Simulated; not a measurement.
# SiH3Cl (chlorosilane) at PBE/aug-cc-pVDZ

What is the vertical singlet–triplet gap of SiH3Cl (chlorosilane) at PBE/aug-cc-pVDZ? 

The calculation is run with an electronic-structure code.

60 further runs of the same task are left out: 2 that didn't finish, 58 set aside as unsound or not needed.

### 1 The molecule

SiH3Cl: 5 atoms, total charge 0, spin state singlet. As SMILES, `[SiH3]Cl`. The coordinates come from a PBE0-D4/def2-TZVP relaxation.

Bond lengths: Si1–Cl2 2.054 Å, Si1–H3 1.481 Å, Si1–H4 1.481 Å, Si1–H5 1.481 Å. Angles: Cl2–Si1–H3 108.5°, Cl2–Si1–H4 108.5°, Cl2–Si1–H5 108.5°, H3–Si1–H4 110.4°, H3–Si1–H5 110.4°, H4–Si1–H5 110.4°.

### 2 The energy at PBE/aug-cc-pVDZ

job.yaml reads:

```yaml
crystal:
  periodic: [false, false, false]
  atoms:
    - {symbol: Si, position_ang: [-0.112000, 0.018600, -0.030900]}
    - {symbol: Cl, position_ang: [1.838300, -0.513500, 0.329900]}
    - {symbol: H, position_ang: [-0.950900, -0.488300, 1.079100]}
    - {symbol: H, position_ang: [-0.534700, -0.585700, -1.314900]}
    - {symbol: H, position_ang: [-0.190800, 1.495400, -0.104700]}
basis:
  gaussian:
    orbitals: aug-cc-pVDZ
hamiltonian:
  xc: {name: PBE}
accuracy: high
output: {orbitals: {seedname: orbitals}}
```

Started as:

```bash
$ dft run job.yaml --threads 1 --pin off --max-ram 3480MiB --events-out events.jsonl --progress --plain --runs-dir runs
```

What it wrote:

```text
Warning: RAYON_NUM_THREADS=1 ignored (pool sized by the plan → 1); use --threads N
Functional definition: PBE
  name "PBE"
  parameter kappa = 0.804
  parameter beta = 0.06672455060314922
  exchange = pbe_x(kappa = kappa, mu = beta*pi^2/3)
  correlation = pbe_c(beta = beta)
1640 factors; integrals over basis functions are off by at most 3.8e-9 eV
mean field evaluation 1: about -20439.7636 eV, gradient 1.5e1 eV
mean field evaluation 2: about -20440.2501 eV, gradient 1.2e1 eV
mean field evaluation 4: about -20440.7281 eV, gradient 7.4e-1 eV
mean field evaluation 8: about -20440.7272 eV, gradient 2.7e-3 eV
mean field evaluation 16: about -20440.7272 eV, gradient 1.7e-8 eV
mean field -20440.72723861 eV, -751.1828707964 hartree, gradient 1.8e-8 eV, S^2 0.000000; 0 other end points of the search recorded, 0 dependent functions left out
reference -20440.72724597 eV, -751.1828710667 hartree; 17, 17 occupied and 64, 64 virtual orbitals, 1640 factors
Total energy: -20440.72724597 eV, -751.1828710667 hartree
```

It took 3.6 s on 1 thread of Intel Xeon Platinum 8375C at 2.90GHz (Ice Lake), shared host; peak memory 0.2 GiB.

### 3 The triplet at the same level

job.yaml reads:

```yaml
crystal:
  periodic: [false, false, false]
  atoms:
    - symbol: Si
      position_ang: [-0.112000, 0.018600, -0.030900]
    - symbol: Cl
      position_ang: [1.838300, -0.513500, 0.329900]
    - symbol: H
      position_ang: [-0.950900, -0.488300, 1.079100]
    - symbol: H
      position_ang: [-0.534700, -0.585700, -1.314900]
    - symbol: H
      position_ang: [-0.190800, 1.495400, -0.104700]
basis:
  gaussian: {orbitals: aug-cc-pVDZ}
output: {orbitals: {seedname: orbitals}}
accuracy: high
hamiltonian: {xc: pbe}
magnetization: {spin_polarized: true, initial_magnetization: 2}
```

Started as:

```bash
$ dft run job.yaml --threads 1 --pin off --max-ram 3480MiB --events-out events.jsonl --progress --plain --runs-dir runs
```

What it wrote, cut to the lines that bear on the results:

```text
Warning: RAYON_NUM_THREADS=1 ignored (pool sized by the plan → 1); use --threads N
Functional definition: PBE
  name "PBE"
[...]
1640 factors; integrals over basis functions are off by at most 3.8e-9 eV
[...]
mean field -20434.26784804 eV, -750.9454925714 hartree, gradient 2.4e-8 eV, S^2 2.002023; 12 other end points of the search recorded, 0 dependent functions left out
reference -20434.26785321 eV, -750.9454927612 hartree; 18, 16 occupied and 63, 65 virtual orbitals, 1640 factors
Total energy: -20434.26785321 eV, -750.9454927612 hartree
```

It took 32 s on 1 thread of Intel Xeon Platinum 8375C at 2.90GHz (Ice Lake), shared host; peak memory 0.28 GiB.

### 4 What came out

Level: PBE/aug-cc-pVDZ.

| quantity | value |
| --- | --- |
| singlet: total energy | -751.18287 Eh |
| singlet: HOMO energy | -7.66 eV |
| singlet: LUMO energy | -1.19 eV |
| singlet: HOMO–LUMO gap | 6.48 eV |
| triplet: total energy | -750.94549 Eh |
| triplet: HOMO energy (highest over α and β) | -2.08 eV |
| triplet: ⟨S²⟩ | 2.002 |
| vertical energy of the triplet above the singlet | 6.459 eV |

What this shows: At this shape the triplet lies 6.46 eV (149 kcal/mol) above the singlet.
